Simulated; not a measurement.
The input, for the program:

```yaml
crystal:
  periodic: [false, false, false]
  atoms:
    - {symbol: B, position_ang: [0.000000, -0.185227, 0.772970]}
    - {symbol: N, position_ang: [0.000000, 0.087426, -0.705019]}
    - {symbol: H, position_ang: [0.000000, 0.771807, 1.506451]}
basis:
  gaussian: {orbitals: def2-SVPD}
total_charge: 1
magnetization: {spin_polarized: false, initial_magnetization: 2}
correlation: {method: sc_nevpt2, electrons: valence, active_space: {window: {electrons: 4, orbitals: 4}, places: [1, 2]}}
```

```sh
$ dft run in.yaml --threads 1 --pin off --events-out ev --progress --plain --max-ram 2393MiB
```

(1) How does this run end?

Results:

(1) Refused. The input was made wrong on purpose (two definitions of the active space), so the run isn't a sound calculation of what was asked.
```
Error: invalid value for `correlation.active_space`: name one of window, places and ras
```

The run behind this (3 atoms in its input) lasted 0.03 s of wall time on one thread of Arm Neoverse V1. The host was shared, and the program was a development build.
